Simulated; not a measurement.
Species: CN, charge 1, singlet. A triplet may lie lower; no result for it is given here. CN+ (parent SMILES N#[C], singlet).
B3LYP-D3(BJ)/def2-TZVP minimum from the program:
```xyz
2

C      0.0000     0.0000    -0.6312
N      0.0000     0.0000     0.5411
```
Charge +1, spin multiplicity 1.

Total energies in cc-pVQZ, 8 correlated electrons, 2 frozen orbitals. UHF or UKS for unpaired electrons; spin-orbit terms are left out. Correlated methods leave the cores frozen. No relativity. The T1 diagnostic of CN+ (parent SMILES [C]#N, singlet) is 0.071 in CCSD and 0.075 in the CCSDT part of CCSDT(Q). The restricted determinant of CN+ (parent SMILES [C]#N, singlet) is unstable towards broken spin symmetry. It is also not the lowest restricted solution: another lies at -91.66338 Eh in HF. All rows use the higher one, whose correlated energy came out lower in a short screening.

```
method    program  energy (Eh)  minus CCSDT(Q) (mEh)
--------  -------  -----------  --------------------
HF        unnamed    -91.64668                438.81
MP2       unnamed    -92.06050                 24.99
CCSD      unnamed    -92.04339                 42.10
CCSD(T)   unnamed    -92.08538                  0.11
CCSDT(Q)  unnamed    -92.08549                  0.00
```

Rough core times of the program's runs on a shared machine: CCSD(T) under 20 s, CCSDT(Q) 2 min.
